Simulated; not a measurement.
Results of LDA (PAW) for hcp Sc.

Numerical settings: plane-wave cutoff 500 eV, 18×12×1 k mesh (along the axes of the cell as run), Fermi–Dirac smearing 0.1 eV, scalar-relativistic PAW data made under PBE.

Question: Predict the surface energy of the (10-10) face. Of its two possible terminations, take the one whose outermost layer is separated from the next by the wider of the two alternating interlayer spacings.

Answer: 
- surface energy of the (10-10) face = 1.78 J/m²

The slab of 10 atoms is relaxed and unreconstructed, with this wide-spacing termination on both sides. The other termination, with the narrow spacing outermost, has its own surface energy.

Static lattice: no zero-point or thermal effects.

Cost on a shared machine: around 14 core-minutes (rough).
